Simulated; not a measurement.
Input file:

```yaml
crystal:
  periodic: [false, false, false]
  atoms:
    - {symbol: B, position_ang: [-0.001028, -0.184803, 0.766772]}
    - {symbol: F, position_ang: [-0.001861, 0.065709, -0.517634]}
    - {symbol: H, position_ang: [0.046103, 0.743628, 1.532471]}
basis:
  gaussian: {orbitals: def2-mTZVP}
magnetization: {spin_polarized: false, initial_magnetization: 1}
hamiltonian: {xc: {name: r2SCAN}}
correlation: {method: bccd, electrons: outside_noble_gas}
scf: {omitted_lower_state_checks: [cluster_reference]}
```

```sh
$ dft run in.yaml --threads 1 --pin off --events-out ev --progress --plain --max-ram 2393MiB
```

Output:

```
these checks for a lower state are left out or cut short: cluster_reference
358 factors; integrals over basis functions are off by at most 1.2e-3 eV
mean field evaluation 1: about -3407.0697 eV, gradient 2.5e1 eV
mean field evaluation 2: about -3407.0651 eV, gradient 2.5e1 eV
mean field evaluation 4: about -3407.9056 eV, gradient 6.4e0 eV
mean field evaluation 8: about -3407.9956 eV, gradient 1.6e-1 eV
mean field evaluation 16: about -3407.9957 eV, gradient 1.5e-5 eV
mean field -3407.99565360 eV, -125.2415302474 hartree, gradient 2.0e-6 eV, S^2 0.750000; 0 other end points of the search recorded, 0 dependent functions left out
2 core orbitals not correlated: weight in the atoms' cores, before any rotation towards them, 1.000 or more for the frozen orbitals, at most 0.000 for the correlated occupied ones
reference -3393.78568789 eV, -124.7193236395 hartree; 6, 5 occupied and 33, 34 virtual orbitals, 358 factors
second order -7.25753293 eV of doubles, -0.27308131 eV of singles
cycle   1  -7.10747941 eV  change    4.1e-1 eV  update   8.8e-2
cycle   2  -7.34072464 eV  change   -2.3e-1 eV  update   3.8e-2
cycle   3  -7.40201375 eV  change   -6.1e-2 eV  update   1.0e-2
cycle   4  -7.40502310 eV  change   -3.0e-3 eV  update   3.5e-3
cycle   5  -7.40533900 eV  change   -3.2e-4 eV  update   1.6e-3
cycle   6  -7.40516759 eV  change    1.7e-4 eV  update   5.6e-4
cycle   7  -7.40500313 eV  change    1.6e-4 eV  update   2.1e-4
cycle   8  -7.40507565 eV  change   -7.3e-5 eV  update   7.4e-5
cycle   9  -7.40508329 eV  change   -7.6e-6 eV  update   2.5e-5
cycle  10  -7.40507782 eV  change    5.5e-6 eV  update   8.8e-6
Total energy: -3401.19076571 eV, -124.9914552299 hartree
Checks for a lower state left out: cluster_reference
```

Ran on 1 thread of Arm Neoverse V1, shared host: 2.4 s wall, 0.12 GiB peak host memory.
